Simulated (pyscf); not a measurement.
Insertion: HO–Ga [singlet] + ammonia (NH₃) → H₂N–GaH–OH

Gas phase, singlet surface, charge 0. Bonds broken: N4–H5. Bonds formed: Ga1–N4, Ga1–H5. PySCF, gas phase, ωB97X-D3(BJ)/def2-SVP geometries. Correlated levels are frozen-core, on RHF or UHF. ΔMP2 is the change of the MP2 total energy from the triple- to the quadruple-zeta basis.

Transition state (Å):

```xyz
7

Ga    -0.0385     0.1403    -0.8206
O      1.1526     0.8946     0.2875
H      1.9362     1.2576    -0.1404
N     -1.3781    -0.8378     0.2323
H     -0.8068    -1.2776    -1.1691
H     -1.3818    -1.2402     1.1765
H     -2.3400    -0.7497    -0.1010
```

One imaginary mode, 1453i cm⁻¹; descent along it reached the two sides named, in the forms told below.

| bond | change | reactant side (Å) | saddle | product side |
|---|---|---|---|---|
| N4–H5 | breaks | 1.020 | 1.576 | 3.0 |
| Ga1–N4 | forms | 2.370 | 1.965 | 1.804 |
| Ga1–H5 | forms | 3.0 | 1.650 | 1.555 |

Electronic energies relative to the separated reactants (kcal/mol):

```csv
level,barrier,reaction energy,reverse barrier
ωB97X-D3(BJ)/def2-TZVP,50.7,-14.3,65.0
PBE/def2-TZVP,41.8,-7.6,49.4
r²SCAN/def2-TZVP,41.4,-13.7,55.2
B3LYP-D3(BJ)/def2-TZVP,50.0,-6.5,56.5
PBE0-D3(BJ)/def2-TZVP,46.4,-11.5,57.8
M06-2X/def2-TZVP,48.8,-13.4,62.2
ωB97M-D3(BJ)/def2-TZVP,53.0,-8.3,61.4
HF/def2-TZVP,71.1,-9.4,80.4
MP2/def2-QZVPP,46.2,-15.1,61.3
CCSD/def2-TZVPP,52.2,-13.1,65.3
CCSD(T)/def2-TZVPP,47.6,-13.6,61.2
CCSD(T)/def2-TZVPP + ΔMP2(QZVPP),48.3,-12.2,60.5
```

With CCSD(T)/def2-TZVPP + ΔMP2(QZVPP) energies and thermal terms (ideal gas, 1 atm, RRHO with modes under 100 cm⁻¹ raised to 100, one conformer, R ln 2 for chiral ones without a mode under 150 cm⁻¹), in kcal/mol:

```tsv
T (K)	ΔH‡	ΔG‡	ΔH	ΔG
298	45.7	55.4	-13.3	-3.4
600	46.2	65.1	-12.3	+6.3
900	47.1	74.4	-10.9	+15.2
1200	48.0	83.4	-9.4	+23.7
```

On the reactant side the descent ends in an adduct with a Ga–N contact, 12.4 kcal/mol under the separated species and 63.2 kcal/mol under the saddle at ωB97X-D3(BJ)/def2-TZVP. What is counted as formed (Ga–N) is already present as a longer contact in the reactant adduct; forming that adduct is a step of its own. The same reactants have a lower exit, to H₂N–Ga [singlet] + H₂O (highest point, the separated products, at +13.5 kcal/mol at ωB97M-D3(BJ)/def2-TZVP, against +53.0 kcal/mol here). One saddle was located; it need not be the lowest between these sides. The CCSD(T) − MP2 part came from the unnamed code, without density fitting, on the same reference. The frozen core leaves the outer d or s,p core shells of the metals and heavy elements correlated in the MP2 and CC values, and def2-TZVPP describes them poorly, which can shift differences by a few kcal/mol. Elements up to Kr have no core potential and no relativistic terms here.
